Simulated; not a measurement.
1T (CdI2-type) TaSe2 (undistorted form, which takes a superstructure on cooling): cohesive energy by level of theory

No measured value is used here.

```tsv
level (code)	value (eV/atom)	cell (Å³/atom)
LDA	6.37	20.41
PBE	5.26	24.57
PBEsol	5.81	21.32
revPBE	4.87	32.55
RPBE	4.80	30.35
PBE-D3(BJ)	5.70	21.00
PBE-D4	5.62	21.46
rVV10	5.46	22.78
PBE0	5.01	23.84
```

Free atoms are spin-polarised, in the lowest state found; at levels without +SOC their spin–orbit coupling is left out.  Density-functional levels without +SOC have no spin–orbit coupling, which shifts binding energies of heavy elements. LDA: LDA has no dispersion term either, though it tends to give short spacings of layers, chains or molecules. LDA, PBE, PBEsol, revPBE, RPBE, PBE-D3(BJ), PBE-D4, rVV10, PBE0: the relaxation could not lower the start's symmetry, so the cell can be a saddle point above a distorted one. PBE, PBEsol, revPBE, RPBE, PBE0: the cell comes from a level without a dispersion term, which matters for the spacing of layers, chains or molecules. PBE0: the free atom's electronic state is in doubt. Each level is taken at its own relaxed cell. Cutoffs and k meshes differ between the levels. The program's density-functional and Hartree–Fock values are scalar-relativistic unless marked +SOC, with PAW data made under PBE.

The program is a quantum-chemistry and plane-wave code.
